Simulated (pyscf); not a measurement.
Hydrogen abstraction from H₂ by carbon, after which the freed H atom joins silicon: [H₂C=SiH]• (SMILES C=[SiH]) + H₂ (SMILES [H][H]) → H₃C–SiH₂• (SMILES C[SiH2])

Gas phase, doublet surface, charge 0. Bonds broken: H3–H7. Bonds formed: C1–H3, Si2–H7. Optimised with ωB97X-D3(BJ)/def2-SVP in PySCF.

Transition state (Å):

```xyz
7

C      0.3181    -0.4924     0.4221
Si     1.3465     0.8548    -0.3922
H     -0.1855     0.0097     1.4777
H     -0.5623    -0.8601    -0.1253
H      0.8904    -1.3328     0.8500
H      2.3323     1.0079     0.7662
H     -0.6794     0.1878     2.3543
```

One imaginary mode, 1527i cm⁻¹; descent along it reached the two sides named.

```csv
bond,change,reactant side (Å),saddle,product side
H3–H7,breaks,0.761,1.022,3.2
C1–H3,forms,3.0,1.273,1.096
Si2–H7,forms,4.4,3.5,1.509
```

Electronic energies relative to the separated reactants (kcal/mol; in the HF row the reactant radical is strongly spin-contaminated, ⟨S²⟩ = 1.18):

```json
[
 {"level": "ωB97X-D3(BJ)/def2-TZVP", "barrier": "20.4", "reaction energy": "-61.3", "reverse barrier": "81.7"},
 {"level": "PBE/def2-TZVP", "barrier": "17.5", "reaction energy": "-55.0", "reverse barrier": "72.6"},
 {"level": "r²SCAN/def2-TZVP", "barrier": "20.0", "reaction energy": "-57.2", "reverse barrier": "77.1"},
 {"level": "B3LYP-D3(BJ)/def2-TZVP", "barrier": "18.8", "reaction energy": "-56.3", "reverse barrier": "75.1"},
 {"level": "PBE0-D3(BJ)/def2-TZVP", "barrier": "18.1", "reaction energy": "-60.3", "reverse barrier": "78.4"},
 {"level": "M06-2X/def2-TZVP", "barrier": "23.9", "reaction energy": "-56.8", "reverse barrier": "80.8"},
 {"level": "ωB97M-D3(BJ)/def2-TZVP", "barrier": "19.5", "reaction energy": "-58.2", "reverse barrier": "77.7"},
 {"level": "HF/def2-TZVP", "barrier": "26.0", "reaction energy": "-57.9", "reverse barrier": "83.9"}
]
```

With ωB97M-D3(BJ)/def2-TZVP energies and thermal terms (ideal gas, 1 atm, RRHO with modes under 100 cm⁻¹ raised to 100, one conformer, R ln 2 for chiral ones without a mode under 150 cm⁻¹), in kcal/mol:

```tsv
T (K)	ΔH‡	ΔG‡	ΔH	ΔG
298	17.6	25.0	-53.1	-44.8
600	17.2	32.6	-54.0	-36.0
900	17.4	40.4	-54.2	-27.0
1200	17.8	48.0	-53.9	-17.9
```

The barrier is that of H transfer from H₂ to carbon, not of a concerted addition: at the saddle the other H atom is still 3.5 Å from silicon. The search was for H₃C–SiH + H → [H₂C=SiH]• + H₂, but on the silylene side the descent ran on to H₃C–SiH₂•. The sides and bond changes are read from the two ends of the descent. One saddle was located; it need not be the lowest between these sides.
